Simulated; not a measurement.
Dielectric constant ε0 (ions relaxed) of solids drawn from the class of oxides, at two levels: PBE (PAW), and LDA (plane waves, PAW).

| solid | PBE | LDA | shift (%) |
|---|---|---|---|
| anatase TiO2 (metastable phase) | 63.7 | 44.8 | -30 |
| rock-salt CaO | 16.8 | 14.9 | -11.3 |
| corundum (α-Al2O3) | 11.0 | 10.0 | -9.1 |
| corundum Ga2O3 (metastable phase) | 16.4 | 14.2 | -13.4 |
| rock-salt BaO | 121 | 94.5 | -22 |
| A-type hexagonal La2O3 | 30.7 | 24.3 | -21 |
| SiO2 (P4₁2₁2, No. 92) | 4.05 | 4.13 | +2.0 |
| rock-salt SrO | 20.9 | 18.5 | -11.5 |
| stishovite (SiO2) | 11.8 | 10.4 | -11.9 |
| rock-salt MgO | 11.2 | 9.77 | -12.8 |

The shifts run from -30 % to +2.0 %, with a median of -12.3 %.

Of 10 rows, LDA is the larger in 1 and the smaller in 9.

Database compounds that came out metallic weren't drawn.

The program's runs of these crystals have no spin polarisation.

Spin–orbit coupling is left out, also for the solids with elements from indium on (rock-salt BaO, A-type hexagonal La2O3); its size isn't shown.

Each level is taken at its own relaxed cell. The program's density-functional and Hartree–Fock values are scalar-relativistic unless marked +SOC, with PAW data made under PBE.
